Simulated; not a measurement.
C4H7FO can be A, `FC1CCOC1`, or B, `CC/C(O)=C/F`.

Calculated with an electronic-structure code (gas phase, PBE0-D4/def2-TZVP geometries, no zero-point term in ΔE). CBS: MP2 limit from def2 TZ/QZ plus the TZ coupled-cluster correction, frozen cores. DFT in def2-TZVPP. One conformer a species, not always the lowest.

Question: Which isomer does CCSD(T)/CBS put lower? Give the gap. (Estimate.)

Answer: the program gave: A, by 4.3 kcal/mol.

Question: Give E(B) − E(A) in kcal/mol with MP2/def2-TZVPP, CCSD/def2-TZVPP, CCSD(T)/def2-SVP, CCSD(T)/def2-TZVPP, HF/def2-TZVPP, ωB97M-V, BLYP-D4. (An estimate is asked.)

Answer: Computed: MP2/def2-TZVPP 5.4, CCSD/def2-TZVPP 5.7, CCSD(T)/def2-SVP 4.7, CCSD(T)/def2-TZVPP 5.0, HF/def2-TZVPP 5.3, ωB97M-V 5.2, BLYP-D4 -0.6. The order is the other way round with BLYP-D4.

Question: Does the order hold for the free energy at 298.15 K (harmonic terms from PBE0-D4)? (Estimate.)

Answer: the program gave: Yes: G(B) − G(A) = +1.7 kcal/mol, for one conformer each.

Largest T1 diagnostic: 0.012.

Leaving LDA and LC-ωPBE aside and taking each functional with its dispersion term where it has one, the values, not all of them listed here, spread over 8.4 kcal/mol, from BLYP-D4 to ωB97X-V. LDA lies +3.9 kcal/mol from PBE without D4. From BLYP to BHLYP (50 % exact exchange), in def2-TZVPP and without D4, E(B) − E(A) moves by +6.4 kcal/mol.

Wall-clock times of runs on species here (13 atoms): LC-wPBE/def2-TZVPP single point (2 runs), 2.4 to 3.8 s each; wB97X-V/def2-TZVPP single point (2 runs), 6 to 11 s each; CCSD(T)/def2-SVP single point (2 runs), 11 to 16 s each; CCSD(T)/def2-TZVPP single point (2 runs), 4.6 to 7.5 min each. They ran on 4 threads of AMD EPYC 7R43 (where recorded). Some hosts were shared with other jobs. The program was a development build.
